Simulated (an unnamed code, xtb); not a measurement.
One start relaxed at several levels (xtb for GFN2-xTB, else the unnamed code in def2-TZVP; correlated levels with the program's default frozen cores; the unnamed code runs unrestricted): [ammonia]+ (intended: bonds N1–H2, N1–H3, N1–H4), all coordinates scaled by 1.25.

```xyz
4

N      0.1111     0.2259     0.2358
H      0.8807    -0.7766     0.1609
H     -1.0470    -0.2010     0.5179
H      0.0551     0.7518    -0.9146
```
Charge +1, spin multiplicity 2.

Bonds are judged by distance (1.2 times the sum of covalent radii, 1.32 for bridging hydrogen, 1.5 where pieces are held stiffly; atoms across a flat four-ring of two O, N, S or halogen bridges, and doubly bridged s-block atoms, are not joined).

The multiplicity alone is fixed; the levels may sit in different spatial states.

| level | first stationary point | lowering from it (kcal/mol) | final structure | point group | N–H bonds (Å) | lowest mode (cm⁻¹) | rough cost (core-s, shared machine) |
|---|---|---|---|---|---|---|---|
| GFN2-xTB | minimum | 0.0 | same bonds | D3h | 1.028 | 749 | - |
| HF | minimum | 0.0 | same bonds | D3h | 1.011 | 884 | 3 |
| r2SCAN0 | minimum | 0.0 | same bonds | D3h | 1.019 | 890 | 10 |
| MP2 | minimum | 0.0 | same bonds | D3h | 1.022 | 853 | 7 |
| CCSD(T) | minimum | 0.0 | same bonds | D3h | … | … | 50 |

Estimate the withheld CCSD(T) entries.


- CCSD(T), N–H bonds (Å): 1.026
- CCSD(T), lowest mode (cm⁻¹): 862

GFN2-xTB: This xTB method has no spin polarisation; the multiplicity only sets the occupations.
HF, r2SCAN0: At the end point <S²> = 0.76.
MP2, CCSD(T): At the end point <S²> of the reference = 0.76.
